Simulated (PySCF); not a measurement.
carbonyl sulfide (COS), SMILES S=C=O. Atoms are numbered in the order given.

```xyz
3

O      0.0000     0.0000    -1.6805
C      0.0000     0.0000    -0.5250
S      0.0000     0.0000     1.0371
```
Charge 0, spin multiplicity 1.

Geometry optimised at B3LYP-D3(BJ)/def2-TZVP.

Level of theory: PBE/def2-TZVPD in PySCF.

Mulliken values depend strongly on the basis, most of all with diffuse functions as here. Atomic charges (e):

| atom | Mulliken | meta-Löwdin | IAO |
|---|---|---|---|
| O1 | -0.20 | -0.23 | -0.24 |
| C2 | 0.54 | 0.23 | 0.20 |
| S3 | -0.33 | 0.00 | 0.04 |
